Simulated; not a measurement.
Job for the program: R-BHLYP/def2-TZVPPD on CH6Si (SMILES C[SiH3]). Files ending in .json are basis or fitting sets from the Basis Set Exchange.

Input:
```yaml
crystal:
  periodic: [false, false, false]
  atoms:
    - {symbol: C, position_ang: [-0.17651705, 1.26543430, 3.41523874]}
    - {symbol: Si, position_ang: [0.16590871, -0.57482940, 3.53435477]}
    - {symbol: H, position_ang: [-0.29913908, 1.57076940, 2.37528229]}
    - {symbol: H, position_ang: [0.64514584, 1.84223730, 3.84365284]}
    - {symbol: H, position_ang: [-1.08882893, 1.52561583, 3.95509227]}
    - {symbol: H, position_ang: [-0.94981603, -1.35546503, 2.94694741]}
    - {symbol: H, position_ang: [0.32279958, -0.98310844, 4.95217770]}
    - {symbol: H, position_ang: [1.41172018, -0.92529672, 2.81039217]}
basis:
  gaussian:
    orbitals: def2-TZVPPD.json
hamiltonian:
  xc: {name: BHLYP}
scf: {lower_state_search: off}
```

Program output:

```
WARN dft: RAYON_NUM_THREADS=1 ignored (pool sized by the plan → 1); use --threads N
Functional definition: BHLYP
these checks for a lower state are left out or cut short: stability, starts, cluster_reference, orbital_swaps, neighbouring_geometries, increment
integrals: 0.07 GiB planned
928 factors; their error is unknown
mean field: 0.78 GiB planned
mean field evaluation 1: about -9009.1924 eV, gradient 3.8e1 eV
mean field evaluation 2: about -9009.9145 eV, gradient 3.2e1 eV
mean field evaluation 4: about -9012.4890 eV, gradient 3.1e-1 eV
mean field evaluation 8: about -9012.5288 eV, gradient 8.9e-3 eV
mean field -9012.52881037 eV, -331.2043248696 hartree, gradient 4.7e-6 eV, S^2 0.000000; 0 other end points of the search recorded, 0 dependent functions left out
reference -9012.52897465 eV, -331.2043309069 hartree; 13, 13 occupied and 174, 174 virtual orbitals, 928 factors
Total energy: -9012.52897465 eV, -331.2043309069 hartree
Checks for a lower state left out: stability, starts, cluster_reference, orbital_swaps, neighbouring_geometries, increment
```

The run converged.

Cost: about 2.4 core-seconds (a rough figure).
